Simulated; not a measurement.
Results of PBE-D4 (PAW) for InSe (R3m, No. 160).

Run with plane-wave cutoff 500 eV, scalar-relativistic PAW data made under PBE.

Computed at the level's own relaxed cell.

Question: What does this level give for the volume per atom, lattice constant a and c axis length?

Answer: 
* **volume per atom**: 29.18 Å³/atom
* **lattice constant a**: 4.034 Å
* **c axis length**: 24.847 Å

Spin–orbit coupling is not included.
